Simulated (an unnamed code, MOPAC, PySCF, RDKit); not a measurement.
C2H2 (SMILES C#C) and C2H2 (SMILES C#C) are pulled apart as rigid monomers along the line of their centres of mass, from the B3LYP-D3(BJ)/def2-TZVP minimum. Starting geometry (charge 0, multiplicity 1):
```xyz
8

C      0.0274    -0.0638    -1.1616
C     -0.0176     0.0086     0.0329
H      0.0669    -0.1278    -2.2216
H     -0.0559     0.0714     1.0955
C     -0.3576     0.5095     3.8043
C      0.3464    -0.4551     3.7201
H     -0.9822     1.3662     3.8830
H      0.9710    -1.3121     3.6451
```

Interaction energies with rigid monomers; basis-set methods are counterpoise corrected unless marked otherwise.

Cores are frozen in the correlated methods. The state that PM6 reach isn't checked.

Codes used: unnamed code (Gaussian basis) for Hartree–Fock, density functionals and correlated methods; MOPAC for PM6 (differences of heats of formation); PySCF for the dispersion terms; RDKit for the force fields. Each number belongs to the level named beside it.

| H4···C6 (Å) | MMFF94 (kJ/mol) | PM6 (kJ/mol) | r2SCAN-D3(BJ)/def2-TZVPPD (kJ/mol) | wB97M-V/def2-TZVPPD (kJ/mol) | MP2/aug-cc-pVDZ (kJ/mol) |
|---|---|---|---|---|---|
| 2.45 | 11.7 | -0.5 | ___ | -4.2 | -2.8 |
| 2.71 | 2.0 | -1.9 | -6.2 | -6.1 | -5.4 |
| 3.10 | -1.7 | -1.3 | -5.2 | -5.2 | -4.9 |
| 3.76 | -1.4 | -0.5 | -2.8 | -2.8 | -2.7 |
| 4.83 | ___ | -0.2 | -1.0 | -1.0 | -1.0 |

Question: Complete the blanks.

Answer: 
- 4.83, MMFF94 (kJ/mol): -0.5
- 2.45, r2SCAN-D3(BJ)/def2-TZVPPD (kJ/mol): -4.5

The unnamed code is a quantum-chemistry and plane-wave program.
